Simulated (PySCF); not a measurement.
**One shape, several levels: C3H3N (Z-propargylimine)**

Aim: a comparison of 6 runs (HF/3-21G, BHLYP/def2-SVPD, BLYP/def2-SVPD, M06-2X/def2-SVPD, TPSS/def2-SVPD, SCS-MP2/def2-SVPD) of C3H3N (Z-propargylimine). Input form: a Python script.

Program for the calculation: PySCF 2.14.0.

3 further runs of the same task are left out: 3 set aside as unsound or not needed.

## (1) Starting point

C3H3N: 7 atoms, total charge 0, spin state singlet. As SMILES, `[H]/N=C\C#C`. The shape is that of a GFN2-xTB optimisation.

Bond lengths: N2–C3 1.259 Å, C3–C4 1.422 Å, C4–C5 1.202 Å, H1–N2 1.020 Å, C3–H6 1.087 Å, C5–H7 1.050 Å. Angles: N2–C3–C4 126.8°, C3–C4–C5 175.8°, N2–C3–H6 117.4°, C4–C3–H6 115.8°, H1–N2–C3 115.0°, C4–C5–H7 178.0°.

## (2) A single-point energy at HF/3-21G (run 1)

Input file calc.py:

```python
# Z-propargylimine
from pyscf import gto

system = gto.M(
    atom='''
H    0.044290  -1.954900   0.282230
N    0.557780  -1.395890   0.963270
C    0.516640  -0.152270   0.769110
C   -0.160120   0.524450  -0.282190
C   -0.749600   1.017120  -1.206490
H    1.052150   0.481380   1.472140
H   -1.261140   1.480120  -1.998070
''',
    basis='3-21g',
    spin=0,
    verbose=3,
    max_memory=1860,
)

myscf = system.RHF()
myscf.conv_tol = 1e-10
myscf.kernel()
if not myscf.converged:
    myscf = myscf.newton().run(myscf.mo_coeff, myscf.mo_occ)

etot = myscf.e_tot
print('E = %.10f Eh' % etot)
```

On the command line:

```sh
$ OMP_NUM_THREADS=1 python calc.py
```

Log:

```text
converged SCF energy = -168.750135001955
E = -168.7501350020 Eh
```

Run time: 0.87 s. Hardware: 1 thread of Arm Neoverse V1, shared host; peak memory 0.12 GiB.

## (3) A single-point energy at BHLYP/def2-SVPD (run 2)

Input file run.py:

```python
from pyscf import gto, dft

mol = gto.Mole()
mol.atom = '''
H      0.083696    -3.694226     0.533337
N      1.054051    -2.637850     1.820316
C      0.976308    -0.287749     1.453407
C     -0.302583     0.991067    -0.533262
C     -1.416539     1.922078    -2.279936
H      1.988275     0.909676     2.781941
H     -2.383209     2.797021    -3.775805
'''
mol.max_memory = 1860
mol.spin = 0
mol.unit = 'bohr'
mol.verbose = 4
mol.basis = 'def2-svpd'
mol.build()

mf = dft.RKS(mol, xc='bhandhlyp')
mf.grids.level = 5
mf.conv_tol = 1e-10
mf.kernel()
if not mf.converged:
    mf = mf.newton().run(mf.mo_coeff, mf.mo_occ)

e_final = mf.e_tot
print(f'total energy: {e_final:.8f} hartree')
```

On the command line:

```sh
$ OMP_NUM_THREADS=1 python run.py
```

Log:

```text
PySCF version 2.14.0

[... 79 lines left out ...]
converged SCF energy = -170.547915840972
total energy: -170.54791584 hartree
```

It took 21 s on 1 thread of Arm Neoverse V1, shared host; peak memory 0.53 GiB.

Runs 3 to 5 aren't shown in full; the table further down has their settings and results.

## (4) A single-point energy at SCS-MP2/def2-SVPD (run 6)

Input file input.xyz:

```xyz
7

H      0.044290    -1.954900     0.282230
N      0.557780    -1.395890     0.963270
C      0.516640    -0.152270     0.769110
C     -0.160120     0.524450    -0.282190
C     -0.749600     1.017120    -1.206490
H      1.052150     0.481380     1.472140
H     -1.261140     1.480120    -1.998070
```

Input file calc.py:

```python
# Z-propargylimine
from pyscf import gto, mp

mol = gto.M(
    atom='input.xyz',
    charge=0,
    max_memory=1860,
    basis='def2-svpd',
    verbose=3,
)

calc0 = mol.RHF()
calc0.conv_tol = 1e-10
calc0.kernel()
if not calc0.converged:
    calc0 = calc0.newton().run(calc0.mo_coeff, calc0.mo_occ)

pt = mp.MP2(calc0, frozen=4).run()
energy = calc0.e_tot + 1.2 * pt.e_corr_os + pt.e_corr_ss / 3
print('Final energy', energy)
```

On the command line:

```sh
$ OMP_NUM_THREADS=1 python calc.py
```

Log:

```text
converged SCF energy = -169.582785396509
E(RMP2) = -170.146365479883  E_corr = -0.563580083374374
E(SCS-RMP2) = -170.135033433293  E_corr = -0.552248036784761
Final energy -170.13503343329344
```

It took 2.9 s on 1 thread of Arm Neoverse V1, shared host; peak memory 0.27 GiB.

## (5) The series

```
run              level  integration grid  frozen core orbitals  energy (Eh)  dipole moment (D) of the reference  HOMO energy (eV)  LUMO energy (eV)  wall time
  1           HF/3-21G                 –                     –  -168.750135                                2.41            -10.62              3.02     0.87 s
  2    BHLYP/def2-SVPD                 5                     –  -170.547916                                2.26             -9.30             -0.48       21 s
  3     BLYP/def2-SVPD                 5                     –  -170.601419                                2.16             -6.33             -2.46       19 s
  4   M06-2X/def2-SVPD                 5                     –  -170.577303                                2.17             -9.50             -0.61       44 s
  5     TPSS/def2-SVPD                 5                     –  -170.687821                                2.16             -6.55             -2.41       46 s
  6  SCS-MP2/def2-SVPD                 –                     4  -170.135033                                2.33            -10.81              2.30      2.9 s
```

## (6) Summary of results

```
                                          quantity          value
                               run 6: total energy  -170.13503 Eh
       run 6: dipole moment (Hartree–Fock density)         2.33 D
        run 6: HOMO energy (Hartree–Fock orbitals)      -10.81 eV
        run 6: LUMO energy (Hartree–Fock orbitals)        2.30 eV
      run 6: HOMO–LUMO gap (Hartree–Fock orbitals)       13.11 eV
run 6: correlation energy (4 core orbitals frozen)     -552.2 mEh
```

What this shows: Over runs 1, 2, 3, 4, 5 the dipole moment (its size) runs from 2.16 D (TPSS/def2-SVPD) to 2.41 D (HF/3-21G). The two ends differ in method and basis. Over runs 1, 2, 3, 4, 5 the HOMO–LUMO gap runs from 3.87 eV (BLYP/def2-SVPD) to 13.63 eV (HF/3-21G). Totals of different functionals can't be ranked against each other. All runs together took 2.2 min, the longest 46 s.
